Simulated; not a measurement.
# CSiCl, quartet in cc-pVDZ: errors against UCCSDT(Q)

Geometry: displaced at random from a stationary point.

```xyz
3

C    -0.0218   -0.9111    1.8483
Si   -0.0226    0.5768    0.7468
Cl    0.0253   -0.1483   -1.2178
```

Basis cc-pVDZ. Correlated methods freeze the noble-gas cores, which leaves 15 electrons in 39 orbitals. R marks a restricted (for open shells ROHF) determinant, U an unrestricted one. Active spaces: valence = (13e, 11o, short of the full valence) chosen from the atoms' valence shells.

Full CI isn't at hand for all of this; UCCSDT(Q) serves as the reference, and is uncertain by about the last step of the cluster series. The frozen core follows each run's orbitals, which can shift R against U totals by a few meV.

- UHF ⟨S²⟩: 3.819
- T1 diagnostic (RCCSD): 0.0448
- largest doubles amplitude (RCCSD): 0.084
- T1 diagnostic (UCCSD): 0.0396

Task: From what is known of these methods and the diagnostics, rank them by the size of their error in total energy against UCCSDT(Q) in cc-pVDZ, smallest first (an estimate: the text doesn't fix the numbers).
A. RCCSD
B. UCCSDT
C. RHF
D. BCCD(T)
E. CASSCF (valence space)

Result: B (1.00 mEh), D (2.85 mEh), A (13.62 mEh), E (265.86 mEh), C (326.19 mEh).

All errors are against UCCSDT(Q) in cc-pVDZ. Within each family the higher level lies nearer, as is usual though not guaranteed.

Natural occupations of CASSCF (valence space) about the gap: 1.994 1.988 1.978 1.914 1.017 0.997 0.984 0.077 0.030 0.024; effectively unpaired electrons, Σ n²(2−n)², 3.06.

Run times: 118 timed runs behind this (inputs of 3 atoms) needed 0.33 s to 2.3 min of wall time each (median 3.2 s), on one thread of Intel Xeon 6975P-C. For example: BCCD(T)/cc-pVDZ (7 runs), 1.7 to 11 s each; CCSD(T)/cc-pVDZ (14 runs), 1.5 to 27 s each; CCSDT(Q)/cc-pVDZ (14 runs), 24 s to 2.3 min each. Each time covers all that its run computed. The hosts were shared with other jobs. The program was a development build.
